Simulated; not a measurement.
Geometry (Å), basis 6-31G*:
```xyz
3

C      0.00000     0.00000    -0.71906
N      0.00000     0.00000     0.41166
H      0.00000     0.00000     1.43275
```

Output of a run of the program:

```
Functional definition: HF
integrals: 0.01 GiB planned
314 factors; integrals over basis functions are off by at most 4.3e-4 eV
mean field: 0.05 GiB planned
mean field evaluation 1: about -2510.9966 eV, gradient 3.3e1 eV
mean field evaluation 2: about -2510.9991 eV, gradient 3.3e1 eV
mean field evaluation 4: about -2515.7174 eV, gradient 3.2e0 eV
mean field evaluation 8: about -2516.0814 eV, gradient 5.6e-1 eV
mean field evaluation 16: about -2512.8968 eV, gradient 2.7e1 eV
mean field evaluation 32: about -2514.1406 eV, gradient 1.8e-6 eV
mean field evaluation 64: about -2514.1388 eV, gradient 6.3e-2 eV
mean field evaluation 96: about -2514.1406 eV, gradient 1.8e-6 eV
mean field evaluation 128: about -2506.1471 eV, gradient 1.3e1 eV
mean field evaluation 160: about -2514.1380 eV, gradient 3.6e-2 eV
mean field -2516.09861849 eV, -92.4649187565 hartree, gradient 1.2e-6 eV, S^2 1.027350; 5 other end points of the search recorded, 0 dependent functions left out
determinant -2516.09861849 eV, -92.4649187565 hartree, with singles and doubles -2522.95278650 eV, -92.7168047851 hartree
determinant -2514.14060913 eV, -92.3929632397 hartree, with singles and doubles -2520.51331067 eV, -92.6271557017 hartree
2 core orbitals not correlated
reference -2516.09861849 eV, -92.4649187565 hartree; 5, 4 occupied and 25, 26 virtual orbitals, 314 factors
second order -6.09413887 eV of doubles, -0.00000000 eV of singles
coupled cluster: 0.07 GiB planned
cycle   1  -6.85599376 eV  change   -1.8e-3 eV  update   2.6e-3
cycle   2  -6.85755487 eV  change   -1.6e-3 eV  update   1.8e-3
cycle   3  -6.85842779 eV  change   -8.7e-4 eV  update   7.2e-4
cycle   4  -6.85948614 eV  change   -1.1e-3 eV  update   3.4e-4
cycle   5  -6.86093405 eV  change   -1.4e-3 eV  update   1.4e-4
cycle   6  -6.86114696 eV  change   -2.1e-4 eV  update   5.8e-5
cycle   7  -6.86121365 eV  change   -6.7e-5 eV  update   2.5e-5
cycle   8  -6.86121216 eV  change    1.5e-6 eV  update   4.1e-6
coupled cluster: 0.07 GiB planned
perturbative correction -0.26205874 eV, -0.0096304811 hartree
Total energy: -2523.22188939 eV, -92.7266941340 hartree
```

Question: Write an input that produces this run.

Answer: Several could match; the one computed here: 
Input:
```yaml
crystal:
  periodic: [false, false, false]
  atoms:
    - {symbol: C, position_ang: [-0.00000000, -0.00000000, -0.71905699]}
    - {symbol: N, position_ang: [0.00000000, 0.00000000, 0.41165659]}
    - {symbol: H, position_ang: [0.00000000, 0.00000000, 1.43274585]}
basis:
  gaussian:
    orbitals: 6-31G*
total_charge: 1
magnetization: {spin_polarized: true, initial_magnetization: 1}
correlation: {method: ccsd_t, electrons: outside_noble_gas}
```

The determinant is spin-contaminated: <S^2> is 1.03 against 0.75 for a pure state.
